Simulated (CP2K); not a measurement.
# GFN2-xTB run of BNH5O− (SMILES N[BH2-]O)

Aim: the vertical ionisation energy of BNH5O− at GFN2-xTB, from 2 runs. 

The calculation is run with CP2K 2026.2.

2 further runs of the same task are left out: 1 that didn't finish, 1 set aside as unsound or not needed.

## Step 1: Starting point

BNH5O− has 8 atoms, charge -1, and is taken as a singlet. SMILES: `N[BH2-]O`. Geometry: relaxed at GFN2-xTB. This is one conformer, not always the lowest.

Bond lengths: N1–B2 1.548 Å, B2–O3 1.498 Å, N1–H4 1.016 Å, N1–H5 1.017 Å, B2–H6 1.242 Å, B2–H7 1.275 Å, O3–H8 0.956 Å. Angles: N1–B2–O3 107.9°, N1–B2–H6 109.4°, N1–B2–H7 111.4°, O3–B2–H6 111.4°, O3–B2–H7 109.2°, B2–N1–H4 107.4°, B2–N1–H5 108.8°, B2–O3–H8 105.7°, H6–B2–H7 107.5°, H4–N1–H5 105.7°.

## Step 2: Energy and gradient at GFN2-xTB

Contents of qs.inp:

```
&GLOBAL
   PROJECT_NAME qs
   RUN_TYPE ENERGY_FORCE
   PRINT_LEVEL MEDIUM
&END

&FORCE_EVAL
   METHOD QUICKSTEP
   &DFT
      CHARGE -1
      ! Quickstep
      &QS
         METHOD XTB
         EPS_DEFAULT 1.0E-10
         &XTB
            GFN_TYPE TBLITE
            &TBLITE
               METHOD GFN2
            &END
            CHECK_ATOMIC_CHARGES F
         &END
      &END
      &POISSON
         PERIODIC NONE
         POISSON_SOLVER ANALYTIC
      &END
      ! SCF settings
      &SCF
         SCF_GUESS ATOMIC
         EPS_SCF 1.0E-06
         MAX_SCF 150
         ADDED_MOS 2
         &DIAGONALIZATION
            ALGORITHM STANDARD
         &END
         &MIXING
            METHOD DIRECT_P_MIXING
            ALPHA 0.4
         &END
         &SMEAR ON
            METHOD FERMI_DIRAC
            ELECTRONIC_TEMPERATURE [K] 300
         &END
      &END
      ! extra output
      &PRINT
         &MOMENTS
            PERIODIC F
            REFERENCE COM
            MAX_MOMENT 1
         &END
         &MO ON
            ENERGIES T
            OCCUPATION_NUMBERS T
            NDIGITS 6
            &EACH
               QS_SCF 0
            &END
            ADD_LAST NUMERIC
         &END
         &HIRSHFELD OFF
         &END
      &END
   &END
   &SUBSYS
      &CELL
         ABC 18.6 18.7 18
         PERIODIC NONE
      &END
      &COORD
         N     -1.117850     0.465510    -0.300920
         B      0.325280     0.126980     0.145360
         O      0.334030    -1.285100     0.646560
         H     -1.460400    -0.320890    -0.845600
         H     -1.085120     1.253390    -0.943850
         H      0.680740     0.923170     1.029750
         H      1.149540     0.234290    -0.821410
         H      1.173780    -1.397350     1.090110
      &END
      &TOPOLOGY
         &CENTER_COORDINATES
         &END
      &END
   &END
   ! extra output
   &PRINT
      &FORCES ON
      &END
   &END
&END
```

Started as:

```bash
$ OMP_NUM_THREADS=1 cp2k.psmp -i qs.inp -o qs.out
```

Log:

```text
CP2K| version string:                                       CP2K version 2026.2
[...]
 GLOBAL| Method name                                                        CP2K
[...]
 GLOBAL| Run type                                                   ENERGY_FORCE
[...]
                             - Atoms:                                          8
[...]
                             - Spherical basis functions:                     17
[...]
 Number of electrons:                                                         20
[...]
  *** SCF run converged in    12 steps ***
[...]
  Fermi energy:                                                 0.25929123133835
[...]
 TB_DIPOLE| Moment [Debye]         -1.06104291      -1.05402522       0.07676520
 TB_DIPOLE| Derivative [a.u.]       0.00000000       0.00000000       0.00000000
[...]
 ENERGY| Total FORCE_EVAL ( QS ) energy [hartree]            -10.976884884665674
 FORCES| Atomic forces [hartree/bohr]
 FORCES|   Atom     x               y               z               |f|
 FORCES|      1  7.71607626E-05  1.48224443E-05  1.76439599E-04   1.93143522E-04
 FORCES|      2 -5.70018189E-05  3.04914952E-05 -1.57040585E-05   6.65248532E-05
 FORCES|      3  4.89674540E-04 -5.73678844E-05  2.72945311E-04   5.63534713E-04
 FORCES|      4 -5.17413444E-05 -1.34295500E-04 -6.64315480E-05   1.58510563E-04
 FORCES|      5  1.83120453E-05  1.20497130E-04 -9.98110666E-05   1.57534562E-04
 FORCES|      6 -1.20816675E-05 -2.91829819E-05 -7.95041878E-06   3.25702669E-05
 FORCES|      7  4.64466445E-06  3.58065631E-06  3.03821034E-06   6.60490193E-06
 FORCES|      8 -4.68967182E-04  5.14546404E-05 -2.62526028E-04   5.39905282E-04
 FORCES| Sum     1.20400651E-16  1.18794677E-16 -7.54604712E-17
 FORCES| Total atomic force                                       1.85210083E-16
[...]
```

Wall time 0.28 s (1 thread of Arm Neoverse V1, shared host).

## Step 3: Doublet neutral BNH5O at the same level

Contents of run.inp:

```
&GLOBAL
  PROJECT_NAME run
  RUN_TYPE ENERGY_FORCE
  PRINT_LEVEL MEDIUM
&END GLOBAL

&FORCE_EVAL
  METHOD QUICKSTEP
  &DFT
    CHARGE 0
    MULTIPLICITY 2
    UKS T
    &QS
      METHOD XTB
      EPS_DEFAULT 1.0E-10
      &XTB
        GFN_TYPE TBLITE
        &TBLITE
          METHOD GFN2
        &END TBLITE
        CHECK_ATOMIC_CHARGES F
      &END XTB
    &END QS
    &POISSON
      PERIODIC NONE
      POISSON_SOLVER ANALYTIC
    &END POISSON
    &SCF
      SCF_GUESS ATOMIC
      EPS_SCF 1.0E-06
      MAX_SCF 150
      ADDED_MOS 4
      &DIAGONALIZATION
        ALGORITHM STANDARD
      &END DIAGONALIZATION
      &MIXING
        METHOD DIRECT_P_MIXING
        ALPHA 0.4
      &END MIXING
      &SMEAR ON
        METHOD FERMI_DIRAC
        ELECTRONIC_TEMPERATURE [K] 300
      &END SMEAR
    &END SCF
    &PRINT
      &MOMENTS
        PERIODIC F
        REFERENCE COM
        MAX_MOMENT 1
      &END MOMENTS
      &MO ON
        ENERGIES T
        OCCUPATION_NUMBERS T
        NDIGITS 6
        &EACH
          QS_SCF 0
        &END EACH
        ADD_LAST NUMERIC
      &END MO
      &HIRSHFELD OFF
      &END HIRSHFELD
    &END PRINT
  &END DFT
  &SUBSYS
    &CELL
      ABC [angstrom] 18.6 18.7 18
      PERIODIC NONE
    &END CELL
    &COORD
      N     -1.117850     0.465510    -0.300920
      B      0.325280     0.126980     0.145360
      O      0.334030    -1.285100     0.646560
      H     -1.460400    -0.320890    -0.845600
      H     -1.085120     1.253390    -0.943850
      H      0.680740     0.923170     1.029750
      H      1.149540     0.234290    -0.821410
      H      1.173780    -1.397350     1.090110
    &END COORD
    &TOPOLOGY
      &CENTER_COORDINATES
      &END CENTER_COORDINATES
    &END TOPOLOGY
  &END SUBSYS
  &PRINT
    &FORCES ON
    &END FORCES
  &END PRINT
&END FORCE_EVAL
```

Started as:

```bash
$ OMP_NUM_THREADS=1 cp2k.psmp -i run.inp -o run.out
```

Log:

```text
CP2K| version string:                                       CP2K version 2026.2
[...]
 GLOBAL| Method name                                                        CP2K
[...]
 GLOBAL| Run type                                                   ENERGY_FORCE
[...]
                             - Atoms:                                          8
[...]
                             - Spherical basis functions:                     17
[...]
 Number of electrons:                                                         10
[...]
  *** SCF run converged in    16 steps ***
[...]
  Fermi energy:                                                -0.36983429182493
[...]
 TB_DIPOLE| Moment [Debye]          0.82680613       1.02905173      -0.99888088
 TB_DIPOLE| Derivative [a.u.]       0.00000000       0.00000000       0.00000000
[...]
 ENERGY| Total FORCE_EVAL ( QS ) energy [hartree]            -10.734478903226698
 FORCES| Atomic forces [hartree/bohr]
 FORCES|   Atom     x               y               z               |f|
 FORCES|      1  4.02238673E-02 -7.62602824E-03 -2.27764016E-02   4.68495494E-02
 FORCES|      2 -2.27576851E-02 -1.52696494E-02  1.62418240E-02   3.18570443E-02
 FORCES|      3  8.33088458E-03  2.91680191E-02 -1.15928819E-02   3.24741726E-02
 FORCES|      4 -8.44041890E-03  1.15284878E-03  9.79850039E-03   1.29838493E-02
 FORCES|      5 -6.36972499E-03  1.91013354E-03  7.55360141E-03   1.00637419E-02
 FORCES|      6  1.63847650E-03 -6.95366706E-03 -1.22184711E-02   1.41537673E-02
 FORCES|      7 -1.04505592E-02  2.41962044E-03  1.13566376E-02   1.56218427E-02
 FORCES|      8 -2.17484020E-03 -4.80127720E-03  1.63719128E-03   5.51929234E-03
 FORCES| Sum     1.20563282E-16  1.85615412E-16 -2.38524478E-17
 FORCES| Total atomic force                                       2.22615196E-16
[...]
```

Wall time 0.3 s (1 thread of Arm Neoverse V1, shared host).

## Step 4: What came out

Level: GFN2-xTB.

```
                                                        quantity         value
                                    singlet BNH5O−: total energy  -10.97688 Eh
                                     singlet BNH5O−: HOMO energy      -3.43 eV
                                     singlet BNH5O−: LUMO energy       7.95 eV
                                   singlet BNH5O−: HOMO–LUMO gap      11.38 eV
                        singlet BNH5O−: largest force on an atom    0.029 eV/Å
                             doublet neutral BNH5O: total energy  -10.73448 Eh
doublet neutral BNH5O: dipole moment (from atomic charges alone)        1.66 D
       doublet neutral BNH5O: HOMO energy (highest over α and β)     -10.37 eV
        doublet neutral BNH5O: LUMO energy (lowest over α and β)      -9.76 eV
                 doublet neutral BNH5O: largest force on an atom    2.409 eV/Å
             vertical detachment energy (to the doublet neutral)      6.596 eV
```

**Reading.** The vertical ionisation energy comes to 6.60 eV (636 kJ/mol). xTB total energies overstate such differences by several eV unless an empirical shift is taken off; none is applied here. The dipole (doublet neutral BNH5O) comes from point charges on the atoms alone, without atomic dipoles, so it is partial.
